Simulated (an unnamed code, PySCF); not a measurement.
Molecule: C$_{3}$H$_{14}$Si$_{3}$ (charge 0, singlet). 
Coordinates optimised at B3LYP-D3(BJ)/def2-TZVP (unnamed code):
SMILES: CCC[SiH]([SiH3])[SiH3]
```xyz
20

C      3.7056     0.1041     0.4163
C      2.3614     0.2392    -0.2951
C      1.2221    -0.4736     0.4433
Si    -0.4583    -0.3703    -0.4235
Si    -2.1063    -1.4820     0.8197
Si    -1.1111     1.8618    -0.7308
H      4.4983     0.6215    -0.1279
H      3.9938    -0.9454     0.5110
H      3.6589     0.5264     1.4228
H      2.4443    -0.1607    -1.3102
H      2.1171     1.2994    -0.4094
H      1.1140    -0.0585     1.4508
H      1.4703    -1.5316     0.5776
H     -0.3667    -1.0151    -1.7631
H     -2.2703    -0.8279     2.1428
H     -1.7379    -2.9021     1.0512
H     -3.4129    -1.4442     0.1176
H     -0.1790     2.5942    -1.6247
H     -2.4715     1.9315    -1.3194
H     -1.1349     2.5609     0.5795
```


Wanted: enthalpy of formation at 298 K (from the atomisation energy, B3LYP-D3(BJ)/def2-TZVP harmonic zero-point and thermal terms from PySCF, and the atoms' enthalpies of formation in the G2/97 table, which holds older values for B and Si; no spin-orbit terms, and no core term in the frozen-core levels), in kcal/mol. Valence correlation only, unless marked. UHF or UKS for open shells. Spin-orbit coupling is left out. No relativistic terms. The coupled-cluster limit lacks core correlation, which all-electron functionals hold. CBS marks a two-point X^-3 extrapolation of the correlation energy; Hartree-Fock from the larger set. [CCSD(T)-MP2]/basis is that difference in the basis named.

```json
[
 {"level": "PBE-D4/def2-TZVPD", "program": "unnamed code + dftd4", "enthalpy of formation at 298 K (kcal/mol)": "-1.2"},
 {"level": "BLYP-D4/def2-TZVPD", "program": "unnamed code + dftd4", "enthalpy of formation at 298 K (kcal/mol)": "20.0"},
 {"level": "wB97X/def2-TZVPD", "program": "unnamed code", "enthalpy of formation at 298 K (kcal/mol)": "-1.2"},
 {"level": "B2PLYP-D4/def2-TZVPD", "program": "unnamed code + dftd4", "enthalpy of formation at 298 K (kcal/mol)": "22.4"},
 {"level": "PBE-QIDH/def2-TZVPD", "program": "unnamed code", "enthalpy of formation at 298 K (kcal/mol)": "20.0"},
 {"level": "RI-MP2/aug-cc-pV(Q+d)Z", "program": "unnamed code", "enthalpy of formation at 298 K (kcal/mol)": "15.8"},
 {"level": "RI-MP2/CBS(aug-cc-pV(T+d)Z,aug-cc-pV(Q+d)Z)", "program": "unnamed code", "enthalpy of formation at 298 K (kcal/mol)": "3.8"},
 {"level": "CCSD(T)/cc-pVTZ", "program": "unnamed code", "enthalpy of formation at 298 K (kcal/mol)": "41.9"},
 {"level": "CCSD(T)/cc-pwCVTZ", "program": "unnamed code", "enthalpy of formation at 298 K (kcal/mol)": "36.1"},
 {"level": "RI-MP2/CBS(aug-cc-pV(T+d)Z,aug-cc-pV(Q+d)Z)+[CCSD(T)-MP2]/aug-cc-pV(T+d)Z", "program": "unnamed code", "enthalpy of formation at 298 K (kcal/mol)": "-0.8"}
]
```
